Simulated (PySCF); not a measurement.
PySCF (NMR shieldings with GIAOs, density fitting), isolated neutral molecules in closed-shell states, PBE0-D3(BJ)/def2-TZVP geometries kept fixed through all settings. Starting from PBE0/pcSseg-2, one thing was changed at a time: the functional to wB97X-D, the functional to B97-2, the functional to KT3.

Changes against PBE0/pcSseg-2 in 5 molecules:

| molecule | changed to | mean 1H shielding (ppm) | HOMO energy (eV) | mean 13C shielding (ppm) |
| --- | --- | --- | --- | --- |
| Cc1ccc(C)[nH]1 | wB97X-D | +0.15 | -1.75 | -0.9 |
| Cc1ccc(C)[nH]1 | B97-2 | +0.13 | +0.24 | +0.7 |
| Cc1ccc(C)[nH]1 | KT3 | +0.11 | +0.97 | +3.9 |
| CS(=O)(=O)Cl | wB97X-D | +0.14 | -1.90 | -0.6 |
| CS(=O)(=O)Cl | B97-2 | +0.11 | +0.28 | +0.2 |
| CS(=O)(=O)Cl | KT3 | +0.06 | +1.42 | -1.3 |
| C=CP(=O)(C=C)C=C | wB97X-D | +0.12 | -1.90 | -1.2 |
| C=CP(=O)(C=C)C=C | B97-2 | +0.19 | +0.30 | +2.8 |
| C=CP(=O)(C=C)C=C | KT3 | +0.36 | +1.39 | +9.7 |
| FCF | wB97X-D | +0.15 | -1.96 | +0.6 |
| FCF | B97-2 | +0.11 | +0.28 | +0.6 |
| FCF | KT3 | -0.08 | +1.58 | -2.2 |
| N#CC1CCCC1 | wB97X-D | +0.15 | -1.88 | +0.2 |
| N#CC1CCCC1 | B97-2 | +0.11 | +0.27 | -0.3 |
| N#CC1CCCC1 | KT3 | +0.03 | +1.30 | -1.5 |

For `CC(F)(F)C#N` the PBE0/pcSseg-2 run gave mean 1H shielding 29.71 ppm, HOMO energy -10.48 eV, mean 13C shielding 96.5 ppm. The changed runs lost their labels:

```csv
run,mean 1H shielding (ppm),HOMO energy (eV),mean 13C shielding (ppm)
A,29.81,-9.05,98.2
B,29.81,-10.19,97.1
C,29.80,-12.40,96.0
```

Task: Which run belongs to which change?

Result: A: KT3; B: B97-2; C: wB97X-D.

```csv
run,"change of mean 1H shielding (ppm), here / mean of the others","change of HOMO energy (eV), here / mean of the others","change of mean 13C shielding (ppm), here / mean of the others",next best match
A,+0.10 / +0.10,+1.43 / +1.33,+1.7 / +1.7,B97-2
B,+0.10 / +0.13,+0.29 / +0.27,+0.6 / +0.8,KT3
C,+0.09 / +0.14,-1.92 / -1.88,-0.5 / -0.4,B97-2
```

Each run is given to the change whose mean effect on the other molecules lies nearest, every quantity measured in units of its scatter between molecules.

Task: Would one quantity have been enough? Give each run to the change with the nearest mean effect on that quantity alone.

Result: HOMO energy: 3 of 3 runs rightly; mean 13C shielding: 3 of 3 runs rightly; mean 1H shielding: 1 of 3 runs rightly.

Only sets that this rule tells apart clearly are shown.

Wall-clock times with 5 to 17 atoms in the input: B97-2/pcSseg-2 NMR shielding (6 runs), 6.3 s to 2.2 min each; PBE0/pcSseg-2 NMR shielding (6 runs), 8.4 s to 2.7 min each; wB97X-D/pcSseg-2 NMR shielding (6 runs), 8 s to 2.8 min each; KT3/pcSseg-2 NMR shielding (6 runs), 9.3 s to 2.5 min each. They ran on 1 to 2 threads of various AMD EPYC, Arm Neoverse and Intel Xeon processors. Each time covers all that its run computed. The hosts were shared, so the times are rough.
